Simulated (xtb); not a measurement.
**GFN-FF (ALPB ch2cl2, coordinate angle, coordinate atoms (5, 4, 6), force constant 0.5 in the program's units, held value 158 degree) run of C3H2F2 (SMILES FC1(F)C=C1)**

Wanted: a structure relaxation of C3H2F2. 

Program for the calculation: xtb 6.7.1.

1 further run of the same task is left out (set aside as unsound or not needed).

**1. The structure to begin with**

C3H2F2: 7 atoms, total charge 0, spin state singlet. As SMILES, `FC1(F)C=C1`. All atoms were displaced at random from a relaxed shape. The run starts from this shape.

Bond lengths: F1–C2 1.354 Å, C2–F3 1.343 Å, C2–C4 1.457 Å, C2–C5 1.478 Å, C4–C5 1.302 Å, C4–H6 1.078 Å, C5–H7 1.053 Å. Some angles: F1–C2–F3 108.6°, F1–C2–C4 122.0°, F1–C2–C5 119.8°, F3–C2–C4 122.5°, F3–C2–C5 121.7°, C4–C2–C5 52.6°, C2–C4–C5 64.5°, C2–C5–C4 62.8°, C2–C4–H6 146.4°, C5–C4–H6 149.1°.

**2. A structure relaxation at GFN-FF (ALPB ch2cl2, coordinate angle, coordinate atoms (5, 4, 6), force constant 0.5 in the program's units, held value 158 degree)**

xcontrol reads:

```
$constrain
   force constant=0.5
   angle: 5, 4, 6, 158.0
$end
```

coord reads:

```
$coord
     -0.240775674717     -3.418584479315      0.508374122047  f
      0.558722095185     -0.991818977058      0.628641961796  c
      2.651064654893     -0.897455503024      2.063269123281  f
     -1.183338940336      1.128986637540      0.411153382113  c
      0.207270830527      0.694332621341     -1.571207117142  c
     -2.657933809356      2.212147416557      1.308293300875  h
      0.791661075663      1.196627494445     -3.405218446435  h
$end
```

The run is started by

```console
$ xtb coord --pop --molden -I xcontrol --gfnff --alpb ch2cl2 -o > xtb.out 2> xtb.err
```

Output:

```text
* xtb version 6.7.1
[...]
      * Solvation model:               ALPB
        Solvent                        ch2cl2
[...]
        Solvent mass                       8.4930E+01 g/mol
[...]
   *** GEOMETRY OPTIMIZATION CONVERGED AFTER 19 ITERATIONS ***
[...]
         ::                     SUMMARY                     ::
         :::::::::::::::::::::::::::::::::::::::::::::::::::::
         :: total energy              -1.272210132302 Eh    ::
         :: total w/o Gsolv           -1.264576048221 Eh    ::
         :: total w/o Gsasa/hb        -1.269732308505 Eh    ::
         :: gradient norm              0.000973478177 Eh/a0 ::
         ::.................................................::
         :: bond energy               -1.348854023904 Eh    ::
         :: angle energy               0.064926166015 Eh    ::
         :: torsion energy             0.005913822595 Eh    ::
         :: repulsion energy           0.053587514967 Eh    ::
         :: electrostat energy        -0.038112922067 Eh    ::
         :: dispersion energy         -0.002105640762 Eh    ::
         :: HB energy                  0.000000000000 Eh    ::
         :: XB energy                  0.000000000000 Eh    ::
         :: bonded atm energy          0.000050559716 Eh    ::
         :: external energy            0.000000000000 Eh    ::
[...]
molecular dipole:
                 x           y           z       tot (Debye)
 q only:       -0.700       1.303      -0.826       4.304
           -------------------------------------------------
          |                Geometry Summary                 |
[...]
          | TOTAL ENERGY               -1.272210132302 Eh   |
          | GRADIENT NORM               0.000973478177 Eh/α |
           -------------------------------------------------
########################################################################
[WARNING] Runtime exception occurred
-1- gfnff_setup: Could not read topology file.
########################################################################
[...]
```

Standard error:

```text
normal termination of xtb
```

Run time: 0.025 s. Hardware: 1 thread of Intel Xeon 6975P-C (Granite Rapids), shared host.

The path in brief:

| step | energy from the first frame kept (eV) |
| --- | --- |
| 0 | 0.0000 |
| 1 | -0.2821 |
| 2 | -0.3433 |
| 3 | -0.4036 |
| 4 | -0.4134 |
| 5 | -0.4302 |
| 6 | -0.4336 |
| 7 | -0.4346 |
| 8 | -0.4352 |
| 9 | -0.4364 |
| 10 | -0.4379 |
| 11 | -0.4393 |
| 12 | -0.4404 |
| 13 | -0.4409 |
| 14 | -0.4412 |
| 15 | -0.4414 |
| 16 | -0.4416 |
| 17 | -0.4416 |
| 18 | -0.4417 |

After the run. Bond lengths: F1–C2 1.340 Å, C2–F3 1.339 Å, C2–C4 1.493 Å, C2–C5 1.495 Å, C4–C5 1.303 Å, C4–H6 1.086 Å, C5–H7 1.085 Å. Some angles: F1–C2–F3 115.9°, F1–C2–C4 118.6°, F1–C2–C5 118.5°, F3–C2–C4 118.6°, F3–C2–C5 118.5°, C4–C2–C5 51.7°, C2–C4–C5 64.2°, C2–C5–C4 64.1°, C2–C4–H6 138.1°, C5–C4–H6 157.7°.

**3. Results**

At GFN-FF (ALPB ch2cl2, coordinate angle, coordinate atoms (5, 4, 6), force constant 0.5 in the program's units, held value 158 degree):

```
                           quantity         value
     steric energy (arbitrary zero)   -1.27221 Eh
dipole moment (from atomic charges)        4.30 D
                  dispersion energy  -5.53 kJ/mol
         solvent term in the energy  -20.0 kJ/mol
```

**Reading.** At the final geometry: Bond lengths: F1–C2 1.340 Å, C2–F3 1.339 Å, C2–C4 1.493 Å, C2–C5 1.495 Å, C4–C5 1.303 Å, C4–H6 1.086 Å, C5–H7 1.085 Å. Some angles: F1–C2–F3 115.9°, F1–C2–C4 118.6°, F1–C2–C5 118.5°, F3–C2–C4 118.6°, F3–C2–C5 118.5°, C4–C2–C5 51.7°, C2–C4–C5 64.2°, C2–C5–C4 64.1°, C2–C4–H6 138.1°, C5–C4–H6 157.7°.
